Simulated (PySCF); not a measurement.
Gas-phase reaction: 2 CH₃COOH + C₂H₄ ⇌ 2 CO₂ + 2 C₂H₆

Computed with PySCF and rigid-rotor harmonic-oscillator thermochemistry at 1 bar. The comparison is the NASA 1993 polynomial table, which mixes measured and estimated data. † marks an energy on the PBE0/def2-TZVP geometry and frequencies; other levels use their own. MP2 freezes the core. 6-31G* has spherical d functions here. All species are closed-shell singlets. MP2 isn't extrapolated to the basis-set limit.

Levels: a) HF/6-31G*; b) ωB97X-V/def2-TZVP†; c) MP2/def2-TZVPP†; d) MP2/def2-SVP†.

Order the levels by the distance of their ΔH°(298 K) from the table for this reaction, closest first.

b (-11 kJ), c (-39 kJ), a (-57 kJ), d (-74 kJ)

The table gives -143 kJ. The order holds for this reaction alone, and for the 1993 entries, some of which have been revised since.
